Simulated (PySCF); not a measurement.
Settings: PySCF, density fitting, no solvent, no relativity; the PBE0-D3(BJ)/def2-TZVP geometry of a molecule is the same in every run. Shieldings use GIAOs. PBE0: 25 % exact exchange; B97-2: 21 % exact exchange.

HOMO–LUMO gap (eV):

```tsv
molecule	PBE0/pcSseg-2	B97-2/pcSseg-2
CCC(=O)CC	6.86	6.50
CCCC(C)=O	6.85	6.48
CC(=O)c1ccco1	5.55	5.26
CCCCC=O	6.81	6.45
CC(C)(C)C=O	6.67	6.33
FC(Cl)(Cl)Cl	7.99	7.63
CC(=O)c1ccoc1	5.85	?
CC(=O)C(C)C	6.75	6.39
```

Question: Predict the missing value of `CC(=O)c1ccoc1` from the other molecules.

Answer: The functional change moves the other 7 molecules by -0.35 eV on average (standard deviation 0.03), which puts `CC(=O)c1ccoc1` at 5.85 − 0.35 = 5.50 eV. A straight line through the pairs, y = 0.970x − 0.15, gives 5.53 eV. The run gave 5.54 eV: the mean change misses by 0.04, the line by 0.01 eV.

Question: Which of the two rules would one have trusted beforehand?

Answer: Leaving out each listed molecule in turn and predicting it from the rest, the mean change misses by 0.022 eV on average and the line by 0.028; so the mean change, and for `CC(=O)c1ccoc1` it wasn't the closer one.

Question: How even is the effect, and which conclusions about the order would change?

Answer: Among the 7 molecules with both values given it runs from -0.37 eV for `CCCC(C)=O` to -0.29 eV for `CC(=O)c1ccco1`; `CC(=O)c1ccoc1` moves by -0.31 eV, inside this range. The change is of one sign for all of them. No pair among the 7 changes order.

The figures describe these molecules alone; neither level is taken as the truth.

Wall-clock times with 5 to 16 atoms in the input: B97-2/pcSseg-2 NMR shielding (8 runs), 6.7 to 83 s each; PBE0/pcSseg-2 NMR shielding (8 runs), 9.2 to 97 s each. They ran on 1 to 2 threads of various Arm Neoverse and Intel Xeon processors. The times give a sense of scale, and aren't a controlled comparison. The hosts were shared with other jobs.
